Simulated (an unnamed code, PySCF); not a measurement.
Gas-phase reaction in SMILES: c1cc[nH]c1 [1H-pyrrole] + 4 C (CH4) + N (NH3) -> 2 C=C (C2H4) [ethene] + CC (C2H6) [ethane] + 2 CN (CH5N) [methanamine]
Each molecule is optimised on its own at B3LYP-D3(BJ)/def2-TZVP (unnamed code).

Quantity: bond separation energy (enthalpy at 298 K, with B3LYP-D3(BJ) rigid-rotor harmonic-oscillator terms from PySCF), in kcal/mol. Cores are frozen in the correlated levels unless marked. No spin-orbit coupling. No relativistic terms. CBS marks a two-point X^-3 extrapolation of the correlation energy; Hartree-Fock from the larger set. [CCSD(T)-MP2]/basis is that difference in the basis named.

From measured enthalpies of formation at 298 K: 51.4 kcal/mol (c1cc[nH]c1 25.9, G2/97 table; C (CH4) -17.8, ATcT 1.112; C=C (C2H4) 12.6, ATcT 1.112; CC (C2H6) -20.0, ATcT 1.112; CN (CH5N) -5.0, ATcT 1.112; N (NH3) -10.9, ATcT 1.112). It holds spin-orbit effects, which the calculations lack, and core correlation, which the frozen-core levels lack. This is an older compilation, not checked against later work.

| level | program | bond separation energy (kcal/mol) | error against measurement |
|---|---|---|---|
| HF/6-31G* | unnamed code | 42.1 | -9.3 |
| RI-HF/aug-cc-pVTZ | unnamed code | 42.0 | -9.4 |
| B97M-V/def2-TZVPD | unnamed code | 56.0 | 4.6 |
| PBE0-D3(BJ)/def2-TZVP | unnamed code + dftd3 | 54.2 | 2.8 |
| r2SCAN0-D4/def2-TZVPD | unnamed code + dftd4 | 55.3 | 3.9 |
| B2PLYP/def2-TZVPD | unnamed code | 53.0 | 1.6 |
| MP2/cc-pVTZ | unnamed code | 59.3 | 7.9 |
| RI-MP2/cc-pVTZ | unnamed code | 59.3 | 7.9 |
| RI-MP2/CBS(cc-pVTZ,cc-pVQZ) | unnamed code | 59.6 | 8.2 |
| RI-MP2/CBS(cc-pVTZ,cc-pVQZ)+[CCSD(T)-MP2]/cc-pVTZ | unnamed code | 50.3 | -1.1 |
